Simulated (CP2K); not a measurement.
**HF/STO-3G run of C3H5N (isocyanoethane)**

Aim: the vertical singlet–triplet gap of C3H5N (isocyanoethane) at HF/STO-3G, from 2 runs. 

The calculation is run with CP2K 2026.2.

2 further runs of the same task are left out: 1 that didn't finish, 1 set aside as unsound or not needed.

## (1) The structure to begin with

C3H5N has 9 atoms, charge 0, and is taken as a singlet. As SMILES, `[C-]#[N+]CC`. Geometry: relaxed at PBE0-D4/def2-TZVP.

Bond lengths: C1–N2 1.165 Å, N2–C3 1.417 Å, C3–C4 1.518 Å, C3–H5 1.093 Å, C3–H6 1.093 Å, C4–H7 1.091 Å, C4–H8 1.091 Å, C4–H9 1.091 Å. Some angles: C1–N2–C3 178.6°, N2–C3–C4 111.8°, N2–C3–H5 108.0°, N2–C3–H6 108.0°, C4–C3–H5 110.8°, C4–C3–H6 110.8°, C3–C4–H7 110.8°, C3–C4–H8 110.8°, C3–C4–H9 109.7°, H5–C3–H6 107.3°.

## (2) A single-point energy at HF/STO-3G

The input, calc.inp:

```
&FORCE_EVAL
  METHOD QS
  &DFT
    BASIS_SET_FILE_NAME ./sto_3g.basis
    POTENTIAL_FILE_NAME POTENTIAL
    &QS
      METHOD GAPW
      EPS_DEFAULT 1.0E-10
    &END
    &MGRID
      CUTOFF 280
      REL_CUTOFF 50
      NGRIDS 4
    &END
    &POISSON
      PERIODIC NONE
      POISSON_SOLVER MULTIPOLE
    &END
    &SCF
      SCF_GUESS ATOMIC
      EPS_SCF 1.0E-07
      MAX_SCF 150
      ADDED_MOS 5
      &DIAGONALIZATION
        ALGORITHM STANDARD
      &END
      &MIXING
        METHOD DIRECT_P_MIXING
        ALPHA 0.4
      &END
    &END
    &XC
      &XC_FUNCTIONAL NONE
      &END
      &HF
        FRACTION 1
        &SCREENING
          EPS_SCHWARZ 1.0E-10
        &END
        &MEMORY
          MAX_MEMORY 1050
        &END
      &END
    &END
    &PRINT
      &MOMENTS
        PERIODIC F
        REFERENCE COM
        MAX_MOMENT 1
      &END
      &MO ON
        ENERGIES T
        OCCUPATION_NUMBERS T
        NDIGITS 6
        &EACH
          QS_SCF 0
        &END
        ADD_LAST NUMERIC
      &END
      &LOWDIN ON
      &END
      &HIRSHFELD OFF
      &END
    &END
  &END
  &SUBSYS
    &CELL
      ABC 9.8 10 10.8
      PERIODIC NONE
    &END
    &COORD
      UNIT bohr
      C      2.3293709     0.0883069    -4.2822139
      N      1.6232369     0.4791023    -2.2348090
      C      0.7221777     0.9072386     0.2493872
      C     -1.3693711    -0.9245863     0.9532534
      H      2.3202624     0.7298878     1.5461172
      H      0.0553312     2.8592879     0.3575740
      H     -0.6960995    -2.8706452     0.8654379
      H     -2.9717077    -0.7312106    -0.3286612
      H     -2.0131630    -0.5373625     2.8738766
    &END
    &TOPOLOGY
      &CENTER_COORDINATES
      &END
    &END
    &KIND C
      BASIS_SET STO-3G
      POTENTIAL ALL
      LEBEDEV_GRID 194
      RADIAL_GRID 100
    &END
    &KIND N
      BASIS_SET STO-3G
      POTENTIAL ALL
      LEBEDEV_GRID 194
      RADIAL_GRID 100
    &END
    &KIND H
      BASIS_SET STO-3G
      POTENTIAL ALL
      LEBEDEV_GRID 194
      RADIAL_GRID 100
    &END
  &END
&END

&GLOBAL
  PROJECT calc
  RUN_TYPE ENERGY
  PRINT_LEVEL MEDIUM
&END
```

Launch:

```
$ OMP_NUM_THREADS=1 cp2k.psmp -i calc.inp > calc.out 2>&1
```

The log of the run:

```text
CP2K| version string:                                       CP2K version 2026.2
[...]
 GLOBAL| Method name                                                        CP2K
[...]
 GLOBAL| Run type                                                         ENERGY
[...]
 DFT| Spin restricted Kohn-Sham (RKS) calculation                            RKS
 DFT| Multiplicity                                                             1
[...]
 DFT| Charge                                                                   0
[...]
 QS| Method:                                                                GAPW
[...]
 QS| Density cutoff [a.u.]:                                                140.0
[...]
 QS| Relative density cutoff [a.u.]:                                        25.0
[...]
                             - Atoms:                                          9
[...]
                             - Spherical basis functions:                     25
[...]
 Number of electrons:                                                         30
[...]
     1 P_Mix/Diag. 0.40E+00    0.5     1.21251430      -168.5267398430 -1.69E+02
[...]
    15 DIIS/Diag.  0.18E-06    0.2     0.00000006      -168.8167674075 -1.96E-12
  *** SCF run converged in    15 steps ***
[...]
  Overlap energy of the core charge distribution:               0.00002707239936
  Self energy of the core charge distribution:               -142.19018639468518
  Core Hamiltonian energy:                                    -25.03266877583355
  Hartree energy:                                              56.80814165400003
  Exchange-correlation energy:                                  0.00000000000000
  Hartree-Fock Exchange energy:                               -23.99777966026394
[...]
                     Mulliken Population Analysis
 #  Atom  Element  Kind  Atomic population                           Net charge
       1     C        1          5.905123                              0.094877
       2     N        2          7.337201                             -0.337201
       3     C        1          5.985749                              0.014251
       4     C        1          6.171885                             -0.171885
       5     H        3          0.910165                              0.089835
       6     H        3          0.910373                              0.089627
       7     H        3          0.925620                              0.074380
       8     H        3          0.925626                              0.074374
       9     H        3          0.928258                              0.071742
 # Total charge                             30.000000                 -0.000000
[...]
  Dipole moment [Debye]
    X= -0.1109065E+01 Y=  0.3630174E+00 Z=  0.2766771E+01  Total=      3.0028036
 ENERGY| Total FORCE_EVAL ( QS ) energy [hartree]           -168.816767407534968
[...]
```

It took 4.5 s on 1 thread of Arm Neoverse V2, shared host; peak memory 0.57 GiB.

## (3) The triplet

The input, molecule.xyz:

```xyz
9

C      1.232650     0.046730    -2.266050
N      0.858980     0.253530    -1.182610
C      0.382160     0.480090     0.131970
C     -0.724640    -0.489270     0.504440
H      1.227830     0.386240     0.818170
H      0.029280     1.513070     0.189220
H     -0.368360    -1.519080     0.457970
H     -1.572560    -0.386940    -0.173920
H     -1.065320    -0.284360     1.520790
```

The input, molecule.inp:

```
&FORCE_EVAL
   METHOD QS
   &DFT
      BASIS_SET_FILE_NAME ./sto_3g.basis
      POTENTIAL_FILE_NAME POTENTIAL
      CHARGE 0
      MULTIPLICITY 3
      SPIN_POLARIZED T
      &QS
         METHOD GAPW
         EPS_DEFAULT 1.0E-10
      &END QS
      ! plane-wave cutoff in Ry
      &MGRID
         CUTOFF 280
         REL_CUTOFF 50
         NGRIDS 4
      &END MGRID
      ! cluster boundary conditions
      &POISSON
         PERIODIC NONE
         POISSON_SOLVER MULTIPOLE
      &END POISSON
      ! self-consistent field
      &SCF
         SCF_GUESS ATOMIC
         EPS_SCF 1.0E-06
         MAX_SCF 40
         &OT ON
            MINIMIZER CG
            PRECONDITIONER FULL_SINGLE_INVERSE
            LINESEARCH 3PNT
         &END OT
         &OUTER_SCF
            EPS_SCF 1.0E-06
            MAX_SCF 10
         &END OUTER_SCF
      &END SCF
      ! exchange and correlation
      &XC
         &XC_FUNCTIONAL NONE
         &END XC_FUNCTIONAL
         ! exact exchange
         &HF
            FRACTION 1
            &SCREENING
               EPS_SCHWARZ 1.0E-10
               SCREEN_ON_INITIAL_P F
            &END SCREENING
            &INTERACTION_POTENTIAL
               POTENTIAL_TYPE COULOMB
            &END INTERACTION_POTENTIAL
            &MEMORY
               MAX_MEMORY 1050
            &END MEMORY
         &END HF
      &END XC
      &PRINT
         &MOMENTS
            PERIODIC F
            REFERENCE COM
            MAX_MOMENT 1
         &END MOMENTS
         &MO_CUBES
            NLUMO 3
            NHOMO -1
            WRITE_CUBE F
         &END MO_CUBES
         &LOWDIN ON
         &END LOWDIN
         &HIRSHFELD OFF
         &END HIRSHFELD
      &END PRINT
   &END DFT
   &SUBSYS
      ! box in angstrom
      &CELL
         ABC [angstrom] 9.8 10 10.8
         PERIODIC NONE
      &END CELL
      &TOPOLOGY
         COORD_FILE_NAME molecule.xyz
         COORD_FILE_FORMAT XYZ
         &CENTER_COORDINATES
         &END CENTER_COORDINATES
      &END TOPOLOGY
      &KIND C
         BASIS_SET STO-3G
         POTENTIAL ALL
         LEBEDEV_GRID 194
         RADIAL_GRID 100
      &END KIND
      &KIND N
         BASIS_SET STO-3G
         POTENTIAL ALL
         LEBEDEV_GRID 194
         RADIAL_GRID 100
      &END KIND
      &KIND H
         BASIS_SET STO-3G
         POTENTIAL ALL
         LEBEDEV_GRID 194
         RADIAL_GRID 100
      &END KIND
   &END SUBSYS
&END FORCE_EVAL

&GLOBAL
   PROJECT_NAME molecule
   RUN_TYPE ENERGY
   PRINT_LEVEL MEDIUM
&END GLOBAL
```

Launch:

```
$ OMP_NUM_THREADS=1 cp2k.psmp molecule.inp > molecule.out
```

The log of the run:

```text
CP2K| version string:                                       CP2K version 2026.2
[...]
 GLOBAL| Method name                                                        CP2K
[...]
 GLOBAL| Run type                                                         ENERGY
[...]
 DFT| Spin unrestricted (spin-polarized) Kohn-Sham calculation               UKS
 DFT| Multiplicity                                                             3
[...]
 DFT| Charge                                                                   0
[...]
 QS| Method:                                                                GAPW
[...]
 QS| Density cutoff [a.u.]:                                                140.0
[...]
 QS| Relative density cutoff [a.u.]:                                        25.0
[...]
                             - Atoms:                                          9
[...]
                             - Spherical basis functions:                     25
[...]
 Number of electrons:                                                         16
[...]
     1 OT CG       0.64E-01    0.5     0.41485315      -162.1930202648 -1.62E+02
[...]
     9 OT CG       0.41E-01    0.4     0.00000084      -168.6128596315 -4.17E-11
  *** SCF run converged in     9 steps ***
[...]
  Overlap energy of the core charge distribution:               0.00002707240861
  Self energy of the core charge distribution:               -142.19018639468518
  Core Hamiltonian energy:                                    -24.46345484730511
  Hartree energy:                                              56.53990053189498
  Exchange-correlation energy:                                  0.00000000000000
  Hartree-Fock Exchange energy:                               -24.14633351078149
[...]
                     Mulliken Population Analysis
 #  Atom  Element  Kind  Atomic population (alpha,beta) Net charge  Spin moment
       1     C        1         4.063130     1.818511     0.118359     2.244618
       2     N        2         3.526837     3.795727    -0.322563    -0.268890
       3     C        1         2.997396     2.973244     0.029360     0.024151
       4     C        1         3.101660     3.073301    -0.174962     0.028359
       5     H        3         0.453935     0.466361     0.079704    -0.012425
       6     H        3         0.453461     0.466482     0.080057    -0.013020
       7     H        3         0.466409     0.468313     0.065278    -0.001904
       8     H        3         0.466340     0.468251     0.065409    -0.001911
       9     H        3         0.470832     0.469811     0.059358     0.001021
 # Total charge and spin       16.000000    14.000000    -0.000000     2.000000
[...]
  Dipole moment [Debye]
    X= -0.2620166E+00 Y=  0.7755182E-01 Z=  0.6324116E+00  Total=      0.6889204
[...]
 HOMO - LUMO gap [eV] :   14.690654
 ENERGY| Total FORCE_EVAL ( QS ) energy [hartree]           -168.612859631452011
[...]
```

It took 2.4 min on 1 thread of Arm Neoverse V2, shared host; peak memory 0.6 GiB.

## (4) Summary of results

Level: HF/STO-3G.

| quantity | value |
| --- | --- |
| singlet: total energy | -168.81677 Eh |
| singlet: dipole moment | 3.00 D |
| singlet: HOMO energy | -10.30 eV |
| singlet: LUMO energy | 10.14 eV |
| singlet: HOMO–LUMO gap | 20.44 eV |
| triplet: total energy | -168.61286 Eh |
| triplet: dipole moment | 0.69 D |
| triplet: HOMO energy (highest over α and β) | -3.32 eV |
| triplet: LUMO energy (lowest over α and β) | 5.71 eV |
| triplet: ⟨S²⟩ | 2.200 |
| vertical energy of the triplet above the singlet | 5.549 eV |

**Reading.** At this shape the triplet lies 5.55 eV (128 kcal/mol) above the singlet. In a minimal basis such a difference can be off by several eV, whatever the method. ⟨S²⟩ (triplet) is 2.20 where a pure triplet has 2.00: the reference is spin-contaminated.
